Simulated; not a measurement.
Mulliken charges of `NC(S)C=O` from B3LYP/def2-TZVPP (PBE0-D4/def2-TZVP geometry).

```
atom   x (Å)   y (Å)   z (Å)  charge (e)
  N1  -1.304   0.009   0.319      -0.299
  C2   0.052  -0.332   0.008       0.095
  S3   1.105  -0.383   1.492      -0.171
  C4   0.768   0.581  -0.973       0.071
  O5   0.257   1.554  -1.452      -0.250
  H6  -1.330   0.911   0.781       0.133
  H7  -1.837   0.105  -0.539       0.131
  H8   0.088  -1.334  -0.442       0.103
  H9   0.483  -1.436   2.044       0.112
 H10   1.801   0.274  -1.236       0.074
```

By hand: the dipole of these point charges (1 e Å = 4.8032 D).

Σ q r = (-0.025, -0.459, 0.069) e Å, of length 0.465 e Å = 2.23 D.

How does the dipole of the full density compare? (Estimate.)

The program gave: (-0.010, -0.366, -0.009) e Å, 1.76 D; the point charges give 1.27 times that, at 10° from its direction.

Point charges leave out the atoms' own dipoles, such as those of lone pairs, and Mulliken's split depends on the basis, so the two needn't agree.

B3LYP here is the variant with VWN-RPA as its local correlation; programs differ in this.

Wall times of runs on this molecule (10 atoms): PBE0-D4/def2-TZVPP single point, 2.1 s; PBE0-D4/def2-TZVP relaxation, 41 s. They ran on 4 threads of AMD EPYC 7B13. The hosts were shared, and the program was a development build.
